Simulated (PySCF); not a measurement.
# One shape, several levels: SiH2F (SMILES F[SiH2])

Aim: a comparison of 3 runs (UPBE/STO-3G, UCCSD(T)/STO-3G, FCI/STO-3G) of SiH2F. The job is set up through a Python script.

Program for the calculation: PySCF 2.14.0.

8 further runs of the same task are left out: 8 set aside as unsound or not needed.

### 1 Starting point

SiH2F has 4 atoms, charge 0, and is taken as a doublet. SMILES: `F[SiH2]`. The Si2–H3 distance was set to 3.185 Å, away from the relaxed value. At this shape a bond of the SMILES string is far longer than usual.

Bond lengths: F1–Si2 1.621 Å, Si2–H4 1.448 Å. Angles: F1–Si2–H4 104.7°.

### 2 The energy at UPBE/STO-3G (run 1)

input.xyz

```xyz
4
FH2Si
F      2.522909    -0.484573    -0.407786
Si     1.195169    -1.397033    -0.229146
H     -1.219930     0.678520    -0.261640
H      1.453809    -2.193253     0.951744
```

input.py

```python
from pyscf import gto, dft

mol = gto.M(
    atom='input.xyz',
    spin=1,
    basis='sto-3g',
    max_memory=1860,
    verbose=4,
)

mf = dft.UKS(mol, xc='pbe')
mf.grids.level = 5
mf.conv_tol = 1e-10
mf.kernel()
if not mf.converged:
    mf = mf.newton().run(mf.mo_coeff, mf.mo_occ)

e_tot = mf.e_tot
print('E(%s) = %.9f' % ('PBE', e_tot))
```

Started as:

```bash
$ OMP_NUM_THREADS=1 python input.py
```

What it wrote:

```text
PySCF version 2.14.0

[... 56 lines left out ...]
WARN: HOMO -0.169386663630596 >= LUMO -0.169386663630597
[... 54 lines left out ...]
converged SCF energy = -385.268829146245  <S^2> = 0.75311359  2S+1 = 2.0031112
E(PBE) = -385.268829146
```

It took 3.9 s on 1 thread of Arm Neoverse V2, shared host; peak memory 0.19 GiB.

### 3 A single-point energy at UCCSD(T)/STO-3G (run 2)

job.py

```python
from pyscf import gto, cc

mol = gto.M(
    atom='''
F      2.522909    -0.484573    -0.407786
Si     1.195169    -1.397033    -0.229146
H     -1.219930     0.678520    -0.261640
H      1.453809    -2.193253     0.951744
''',
    spin=1,
    verbose=3,
    charge=0,
    max_memory=1860,
    basis='sto-3g',
)

calc0 = mol.UHF()
calc0.conv_tol = 1e-10
calc0.kernel()
if not calc0.converged:
    calc0 = calc0.newton().run(calc0.mo_coeff, calc0.mo_occ)

mycc = cc.CCSD(calc0, frozen=6)
mycc.kernel()
e_t = mycc.ccsd_t()
e_tot = mycc.e_tot + e_t
print('Final energy', e_tot)
```

Started as:

```bash
$ OMP_NUM_THREADS=1 python job.py
```

What it wrote:

```text
converged SCF energy = -384.631191882987  <S^2> = 0.81450551  2S+1 = 2.0634975
E(UCCSD) = -384.6984956756385  E_corr = -0.06730379265102035
UCCSD(T) correction = -0.0048503755913548
Final energy -384.7033460512298
```

It took 0.91 s on 1 thread of Arm Neoverse V2, shared host; peak memory 0.12 GiB.

### 4 The energy at FCI/STO-3G (run 3)

geometry.xyz

```xyz
4

F      2.522909    -0.484573    -0.407786
Si     1.195169    -1.397033    -0.229146
H     -1.219930     0.678520    -0.261640
H      1.453809    -2.193253     0.951744
```

calc.py

```python
from pyscf import gto, scf, mcscf

system = gto.M(
    atom='geometry.xyz',
    charge=0,
    max_memory=1860,
    spin=1,
    basis='sto-3g',
    verbose=3,
)

mf = scf.ROHF(system)
mf.conv_tol = 1e-10
mf.kernel()
if not mf.converged:
    mf = mf.newton().run(mf.mo_coeff, mf.mo_occ)

cas = mcscf.CASCI(mf, mf.mo_coeff.shape[-1] - 6, (system.nelec[0] - 6, system.nelec[1] - 6))  # full CI above the frozen core
cas.fix_spin_(ss=0.75)
cas.kernel()
etot = cas.e_tot
print(f'total energy: {etot:.8f} hartree')
```

Started as:

```bash
$ OMP_NUM_THREADS=1 python calc.py
```

What it wrote:

```text
converged SCF energy = -384.63086362399
CASCI E = -384.704084210241  E(CI) = -41.9286655491433  S^2 = 0.7500000
total energy: -384.70408421 hartree
```

It took 1.1 s on 1 thread of Arm Neoverse V2, shared host; peak memory 0.12 GiB.

### 5 Overview of the runs

| run | level | integration grid | frozen core orbitals | energy (Eh) | dipole moment (D) of the reference | HOMO energy (eV) | LUMO energy (eV) | wall time |
| --- | --- | --- | --- | --- | --- | --- | --- | --- |
| 1 | UPBE/STO-3G | 5 | – | -385.268829 | 0.45 | -1.32 | 1.06 | 3.9 s |
| 2 | UCCSD(T)/STO-3G | – | 6 | -384.703346 | 0.62 | -6.03 | 6.32 | 0.91 s |
| 3 | FCI/STO-3G | – | 6 | -384.704084 | 0.59 | – | – | 1.1 s |

### 6 Results

| quantity | value |
| --- | --- |
| run 3: total energy | -384.70408 Eh |
| run 3: dipole moment (Hartree–Fock density) | 0.59 D |
| run 3: correlation energy (6 core orbitals frozen) | -73.2 mEh |

What this shows: Against full CI in this basis: UCCSD(T) +0.7 mEh. In runs 1, 2, 3 the basis is minimal, so the values are rough. All runs together took 5.9 s, the longest 3.9 s.
